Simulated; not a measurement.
Program: an electronic-structure code.

Input file:

```yaml
crystal:
  periodic: [false, false, false]
  atoms:
    - { symbol: Al, position_ang: [-0.078541, 0.103087, -0.073625] }
    - { symbol: H, position_ang: [-0.204988, 0.5238, 1.362194] }
    - { symbol: C, position_ang: [1.655781, -0.037236, -0.896029] }
    - { symbol: H, position_ang: [1.929914, -1.103501, -0.978721] }
    - { symbol: H, position_ang: [1.622111, 0.330512, -1.934756] }
    - { symbol: C, position_ang: [2.812504, 0.698663, -0.152801] }
    - { symbol: H, position_ang: [3.782724, 0.550933, -0.656296] }
    - { symbol: H, position_ang: [2.631836, 1.784765, -0.103427] }
    - { symbol: H, position_ang: [2.919477, 0.335899, 0.882276] }
    - { symbol: H, position_ang: [-1.300719, -0.238522, -0.876915] }
basis:
  gaussian: { orbitals: STO-3G }
hamiltonian:
  xc: b3lyp
md:
  timestep: 0.5
  n_steps: 25
  ensemble: nve
  temperature: 30000.0
  initial_velocities: maxwell_boltzmann
  seed: 580992
  masses: [{ species: H, mass: 2.014 }]
```

Run as:

```bash
$ dft run input.yaml --threads 1 --pin off --max-ram 2048MiB --backend cpu --events-out ev --progress --plain --runs-dir out
```

Task: Is this a sound run?

Result: The starting temperature is far beyond what bonds survive. The program accepted the input, but its numbers aren't properties of this system. All steps were run.

```
md step     0: t =     0.00 fs  T = 30000.0 K  F+E_penalty+E_count = -8680.29793032 eV  E_kin = 31.022400 eV  conserved = -8649.27553058 eV  (19 SCF iters)
md step     1: t =     0.50 fs  T = 29514.6 K  F+E_penalty+E_count = -8679.79082740 eV  E_kin = 30.520431 eV  conserved = -8649.27039676 eV  (23 SCF iters)
md step     2: t =     1.00 fs  T = 28129.4 K  F+E_penalty+E_count = -8678.34511949 eV  E_kin = 29.088071 eV  conserved = -8649.25704812 eV  (23 SCF iters)
md step     3: t =     1.50 fs  T = 26094.8 K  F+E_penalty+E_count = -8676.20882841 eV  E_kin = 26.984159 eV  conserved = -8649.22466927 eV  (24 SCF iters)
md step     4: t =     2.00 fs  T = 23918.6 K  F+E_penalty+E_count = -8673.91476266 eV  E_kin = 24.733708 eV  conserved = -8649.18105482 eV  (25 SCF iters)
md step     5: t =     2.50 fs  T = 22184.8 K  F+E_penalty+E_count = -8672.10853866 eV  E_kin = 22.940843 eV  conserved = -8649.16769574 eV  (25 SCF iters)
md step     6: t =     3.00 fs  T = 21067.7 K  F+E_penalty+E_count = -8670.98079694 eV  E_kin = 21.785651 eV  conserved = -8649.19514630 eV  (26 SCF iters)
md step     7: t =     3.50 fs  T = 20221.9 K  F+E_penalty+E_count = -8670.13167323 eV  E_kin = 20.911037 eV  conserved = -8649.22063653 eV  (26 SCF iters)
md step     8: t =     4.00 fs  T = 19250.2 K  F+E_penalty+E_count = -8669.12850949 eV  E_kin = 19.906249 eV  conserved = -8649.22226049 eV  (27 SCF iters)
md step     9: t =     4.50 fs  T = 18030.7 K  F+E_penalty+E_count = -8667.85593118 eV  E_kin = 18.645216 eV  conserved = -8649.21071472 eV  (27 SCF iters)
md step    10: t =     5.00 fs  T = 16648.8 K  F+E_penalty+E_count = -8666.41465801 eV  E_kin = 17.216222 eV  conserved = -8649.19843630 eV  (29 SCF iters)
md step    11: t =     5.50 fs  T = 15237.5 K  F+E_penalty+E_count = -8664.94682022 eV  E_kin = 15.756780 eV  conserved = -8649.19004042 eV  (31 SCF iters)
md step    12: t =     6.00 fs  T = 13897.7 K  F+E_penalty+E_count = -8663.55693634 eV  E_kin = 14.371351 eV  conserved = -8649.18558560 eV  (31 SCF iters)
md step    13: t =     6.50 fs  T = 12685.4 K  F+E_penalty+E_count = -8662.30148819 eV  E_kin = 13.117688 eV  conserved = -8649.18380009 eV  (33 SCF iters)
md step    14: t =     7.00 fs  T = 11622.8 K  F+E_penalty+E_count = -8661.20230141 eV  E_kin = 12.018875 eV  conserved = -8649.18342615 eV  (31 SCF iters)
md step    15: t =     7.50 fs  T = 10713.4 K  F+E_penalty+E_count = -8660.26216956 eV  E_kin = 11.078508 eV  conserved = -8649.18366182 eV  (35 SCF iters)
md step    16: t =     8.00 fs  T =  9952.0 K  F+E_penalty+E_count = -8659.47532095 eV  E_kin = 10.291143 eV  conserved = -8649.18417762 eV  (35 SCF iters)
md step    17: t =     8.50 fs  T =  9329.6 K  F+E_penalty+E_count = -8658.83232672 eV  E_kin = 9.647547 eV  conserved = -8649.18477981 eV  (38 SCF iters)
md step    18: t =     9.00 fs  T =  8836.6 K  F+E_penalty+E_count = -8658.32297583 eV  E_kin = 9.137732 eV  conserved = -8649.18524398 eV  (40 SCF iters)
md step    19: t =     9.50 fs  T =  8464.9 K  F+E_penalty+E_count = -8657.93879320 eV  E_kin = 8.753354 eV  conserved = -8649.18543944 eV  (42 SCF iters)
md step    20: t =    10.00 fs  T =  8208.0 K  F+E_penalty+E_count = -8657.67354856 eV  E_kin = 8.487692 eV  conserved = -8649.18585695 eV  (43 SCF iters)
md step    21: t =    10.50 fs  T =  8058.0 K  F+E_penalty+E_count = -8657.51924870 eV  E_kin = 8.332645 eV  conserved = -8649.18660396 eV  (41 SCF iters)
md step    22: t =    11.00 fs  T =  8005.3 K  F+E_penalty+E_count = -8657.46539470 eV  E_kin = 8.278085 eV  conserved = -8649.18730961 eV  (41 SCF iters)
md step    23: t =    11.50 fs  T =  8041.1 K  F+E_penalty+E_count = -8657.50289832 eV  E_kin = 8.315155 eV  conserved = -8649.18774283 eV  (41 SCF iters)
md step    24: t =    12.00 fs  T =  8161.2 K  F+E_penalty+E_count = -8657.62714660 eV  E_kin = 8.439330 eV  conserved = -8649.18781635 eV  (39 SCF iters)
md step    25: t =    12.50 fs  T =  8366.0 K  F+E_penalty+E_count = -8657.83881664 eV  E_kin = 8.651142 eV  conserved = -8649.18767493 eV  (81 SCF iters)
Total energy: -8657.83901295 eV, -318.1697152319 hartree
Atom 0 at     0.375396     0.389029    -0.059077 Å, force    -0.008586    -4.207557     2.623501 eV/Å
Atom 1 at    -0.255675    -1.207286     1.428167 Å, force     0.868548     2.787192    -2.324486 eV/Å
Atom 2 at     1.456377    -0.523732    -1.426133 Å, force    -2.382973    -0.565927     5.771465 eV/Å
Atom 3 at     1.774594    -1.042121     0.179235 Å, force    -0.295808     0.507512    -3.062302 eV/Å
Atom 4 at     2.037965    -0.150884    -2.207208 Å, force     1.537087    -0.488855    -4.231692 eV/Å
Atom 5 at     2.430615     0.871974     0.172765 Å, force    -2.963339     2.208870     1.302969 eV/Å
Atom 6 at     2.509833     0.112126    -0.912878 Å, force     1.769294     2.889209     1.920831 eV/Å
Atom 7 at     1.965218     2.443035     0.399300 Å, force     2.319702    -4.493005    -1.217325 eV/Å
Atom 8 at     3.321366     0.487847     0.837545 Å, force    -1.682765     0.901402    -0.982805 eV/Å
Atom 9 at    -2.587649    -0.421836    -1.004896 Å, force     0.838841     0.461159     0.199845 eV/Å
Dipole moment:     0.607396     0.452619    -0.148158 e Å
```

Timing: the B3LYP/STO-3G dynamics run behind this (10 atoms in its input) took 37 s of wall time on one thread of Arm Neoverse V1, with a peak memory of 0.081 GiB. The host was shared with other jobs. The program was a development build.
